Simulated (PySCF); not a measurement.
# C(OH)₃: from structure and modes to constants

Computed with UPBE0 in PySCF with C def2-TZVP, O def2-TZVP, H def2-TZVP; no relativity; density-fitted integrals.

The doublet minimum has C3 symmetry. Masses (u): C 12.00000, O 15.99492, H 1.00782.

```xyz
7
charge 0 multiplicity 2, angstrom
C     0.0000    0.0000    0.3036
O     1.3011    0.0835   -0.0901
O    -0.7228    1.0850   -0.0901
O    -0.5783   -1.1685   -0.0901
H     1.7557   -0.7034    0.2259
H    -0.2687    1.8722    0.2259
H    -1.4871   -1.1688    0.2259
```

Harmonic wavenumbers (cm⁻¹): 255.5 (e, ×2), 334.9 (a, ×1), 508.4 (e, ×2), 687.4 (a, ×1), 1007.2 (a, ×1), 1114.3 (e, ×2), 1246.7 (a, ×1), 1404.5 (e, ×2), 3862.0 (e, ×2), 3864.6 (a, ×1).

Q: Find the principal moments of inertia and the rotational constants. What kind of rotor is it?

A: About the centre of mass I = 47.841, 47.841, 92.381 u Å². With B = 16.8576/I this gives 0.3524, 0.3524, 0.1825 cm⁻¹. The molecule is an oblate symmetric top.

Q: What is the harmonic zero-point energy?

A: Half the sum of all 15 wavenumbers, 21430/2 = 10715 cm⁻¹, which is 128.2 kJ/mol (1 cm⁻¹ = 0.0119627 kJ/mol).

Q: Find the vibrational entropy and heat capacity at 298.15 K.

A: With u = 1.43878 ω/T, each mode gives S = R[u/(eᵘ−1) − ln(1−e⁻ᵘ)] and C = R u² eᵘ/(eᵘ−1)².
```csv
ω (cm⁻¹),u,S (J/(mol K)),C (J/(mol K))
255.5 (×2),1.233,7.08,7.34
334.9,1.616,5.17,6.72
508.4 (×2),2.453,2.67,5.15
687.4,3.317,1.34,3.57
1007.2,4.860,0.38,1.55
1114.3 (×2),5.377,0.25,1.12
1246.7,6.016,0.14,0.74
1404.5 (×2),6.778,0.07,0.44
3862.0 (×2),18.637,0.00,0.00
3864.6,18.649,0.00,0.00
```
The sums over all modes are S = 27.2 and C = 40.7 J/(mol K); the softest mode gives 26 % of the entropy (each member, where degenerate).

Q: Give the standard entropy (298.15 K, 1 bar) by its translational, rotational, vibrational and spin parts, and Cp.

A: Sackur–Tetrode with M = 63.01 u gives 160.5; rotation with symmetry number 3 gives 90.4; vibration 27.2; spin R ln 2 = 5.8. The total is 283.8 J/(mol K), and Cp = 4 R + 40.7 = 73.9 J/(mol K).

This need not be the most stable arrangement of these atoms.

Timing: the PySCF run behind this (7 atoms in its input) needed 1.7 min on 4 threads of Arm Neoverse V1. The host was shared with other jobs.
